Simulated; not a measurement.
Born–Oppenheimer molecular dynamics of C$_{3}$H$_{7}$FS$_{2}$ (13 atoms, charge 0, multiplicity 1). It starts from a relaxed structure.

The calculation used an electronic-structure code, RKS PBE/STO-3G.

| Quantity | Value |
| --- | --- |
| ensemble | NVT, Nosé–Hoover chain |
| time step | 1 fs |
| steps asked | 250 |
| set temperature | 300 K |
| thermostat | time constant 100 fs, chain length 3 (defaults) |
| seed | 348658 |

First frame:

```xyz
13
Properties=species:S:1:pos:R:3
C -0.062 -2.403 0.009
S 0.349 -0.993 -1.081
C -0.023 0.351 0.125
F -1.434 0.531 0.319
C 0.615 1.713 -0.394
S -0.297 3.121 0.339
H -1.132 -2.411 0.299
H 0.149 -3.336 -0.545
H 0.549 -2.404 0.934
H 0.417 0.092 1.129
H 1.685 1.733 -0.105
H 0.574 1.726 -1.507
H -1.368 2.245 0.492
```

Task: What does the run give?

Result: All steps were run.

```yaml
steps_done: 250
time_covered: 250 fs
mean_temperature_over_the_second_half: 225 K
spread_of_the_potential_energy_over_the_second_half: 4.4 meV per atom
mean_potential_energy_of_the_second_half_above_the_start: 27.5 meV per atom
```

The conserved energy stayed within 1.1 meV per atom of its start (net change 0.8 meV per atom), so the integration is sound. The mean temperature of the second half is 25 % below the set value. A run of 0.25 ps of so small a system gives no equilibrium averages. Limits of this set-up: minimal basis.

Task: What happens to the structure?

Result: The same pairs are bonded in the first frame and the last. Pairs count as bonded within 1.25 times the sum of covalent radii (0.12 Å more for H–H). The details hang on the random start.

Task: How do temperature and energy run in time?

Result: 
```json
{"time (fs)": "0.0", "T (K)": "300", "potential energy less start (eV)": "0.000", "conserved less start (meV/atom)": "0.00"}
{"time (fs)": "8.0", "T (K)": "98", "potential energy less start (eV)": "0.297", "conserved less start (meV/atom)": "0.66"}
{"time (fs)": "16.0", "T (K)": "142", "potential energy less start (eV)": "0.232", "conserved less start (meV/atom)": "0.38"}
{"time (fs)": "24.0", "T (K)": "121", "potential energy less start (eV)": "0.264", "conserved less start (meV/atom)": "0.36"}
{"time (fs)": "32.0", "T (K)": "146", "potential energy less start (eV)": "0.233", "conserved less start (meV/atom)": "0.40"}
{"time (fs)": "40.0", "T (K)": "172", "potential energy less start (eV)": "0.202", "conserved less start (meV/atom)": "0.39"}
{"time (fs)": "48.0", "T (K)": "190", "potential energy less start (eV)": "0.186", "conserved less start (meV/atom)": "0.37"}
{"time (fs)": "56.0", "T (K)": "101", "potential energy less start (eV)": "0.323", "conserved less start (meV/atom)": "0.50"}
{"time (fs)": "64.0", "T (K)": "166", "potential energy less start (eV)": "0.242", "conserved less start (meV/atom)": "0.44"}
{"time (fs)": "72.0", "T (K)": "157", "potential energy less start (eV)": "0.263", "conserved less start (meV/atom)": "0.38"}
{"time (fs)": "80.0", "T (K)": "206", "potential energy less start (eV)": "0.213", "conserved less start (meV/atom)": "0.56"}
{"time (fs)": "88.0", "T (K)": "197", "potential energy less start (eV)": "0.241", "conserved less start (meV/atom)": "0.40"}
{"time (fs)": "96.0", "T (K)": "155", "potential energy less start (eV)": "0.319", "conserved less start (meV/atom)": "0.60"}
{"time (fs)": "104.0", "T (K)": "194", "potential energy less start (eV)": "0.275", "conserved less start (meV/atom)": "0.44"}
{"time (fs)": "112.0", "T (K)": "158", "potential energy less start (eV)": "0.346", "conserved less start (meV/atom)": "0.71"}
{"time (fs)": "120.0", "T (K)": "288", "potential energy less start (eV)": "0.170", "conserved less start (meV/atom)": "0.29"}
{"time (fs)": "128.0", "T (K)": "179", "potential energy less start (eV)": "0.349", "conserved less start (meV/atom)": "0.87"}
{"time (fs)": "136.0", "T (K)": "222", "potential energy less start (eV)": "0.293", "conserved less start (meV/atom)": "0.40"}
{"time (fs)": "144.0", "T (K)": "163", "potential energy less start (eV)": "0.393", "conserved less start (meV/atom)": "0.80"}
{"time (fs)": "152.0", "T (K)": "264", "potential energy less start (eV)": "0.253", "conserved less start (meV/atom)": "0.28"}
{"time (fs)": "160.0", "T (K)": "190", "potential energy less start (eV)": "0.377", "conserved less start (meV/atom)": "1.01"}
{"time (fs)": "168.0", "T (K)": "255", "potential energy less start (eV)": "0.287", "conserved less start (meV/atom)": "0.32"}
{"time (fs)": "176.0", "T (K)": "175", "potential energy less start (eV)": "0.415", "conserved less start (meV/atom)": "0.81"}
{"time (fs)": "184.0", "T (K)": "202", "potential energy less start (eV)": "0.383", "conserved less start (meV/atom)": "0.64"}
{"time (fs)": "192.0", "T (K)": "218", "potential energy less start (eV)": "0.368", "conserved less start (meV/atom)": "0.55"}
{"time (fs)": "200.0", "T (K)": "222", "potential energy less start (eV)": "0.373", "conserved less start (meV/atom)": "0.53"}
{"time (fs)": "208.0", "T (K)": "176", "potential energy less start (eV)": "0.453", "conserved less start (meV/atom)": "0.87"}
{"time (fs)": "216.0", "T (K)": "277", "potential energy less start (eV)": "0.317", "conserved less start (meV/atom)": "0.51"}
{"time (fs)": "224.0", "T (K)": "253", "potential energy less start (eV)": "0.365", "conserved less start (meV/atom)": "0.72"}
{"time (fs)": "232.0", "T (K)": "249", "potential energy less start (eV)": "0.381", "conserved less start (meV/atom)": "0.53"}
{"time (fs)": "240.0", "T (K)": "318", "potential energy less start (eV)": "0.297", "conserved less start (meV/atom)": "0.62"}
{"time (fs)": "248.0", "T (K)": "202", "potential energy less start (eV)": "0.482", "conserved less start (meV/atom)": "0.97"}
```

Time of the run: 8.1 min on 1 CPU thread of a shared host.
